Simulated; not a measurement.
Input file:

```yaml
crystal:
  periodic: [false, false, false]
  atoms:
    - {symbol: Cl, position_ang: [-1.450135, 0.026478, 0.000000]}
    - {symbol: H, position_ang: [-0.057135, 0.026478, 0.000000]}
    - {symbol: Si, position_ang: [1.668865, 0.026478, 0.000000]}
    - {symbol: H, position_ang: [2.281045, -0.847806, 1.090012]}
    - {symbol: H, position_ang: [2.281045, -0.847806, -1.090012]}
basis:
  gaussian: {orbitals: "6-31++G**"}
magnetization: {spin_polarized: false}
hamiltonian: {xc: hf}
output: {orbitals: {seedname: orbitals}}
```

```sh
$ dft run in.yaml --threads 1 --pin off --events-out ev --progress --plain --max-ram 2393MiB
```

The program prints:

```
559 factors; integrals over basis functions are off by at most 1.2e-3 eV
mean field evaluation 1: about -20408.4873 eV, gradient 1.4e1 eV
mean field evaluation 2: about -20408.5029 eV, gradient 1.4e1 eV
mean field evaluation 4: about -20409.4726 eV, gradient 1.5e0 eV
mean field evaluation 8: about -20409.5042 eV, gradient 4.9e-3 eV
mean field -20409.50421467 eV, -750.0354458304 hartree, gradient 1.6e-5 eV, S^2 0.000000; 0 other end points of the search recorded, 0 dependent functions left out
reference -20409.50421467 eV, -750.0354458304 hartree; 17, 17 occupied and 47, 47 virtual orbitals, 559 factors
Total energy: -20409.50421467 eV, -750.0354458304 hartree
```

Ran on 1 thread of Arm Neoverse V2, shared host: 0.36 s wall, 0.19 GiB peak host memory.
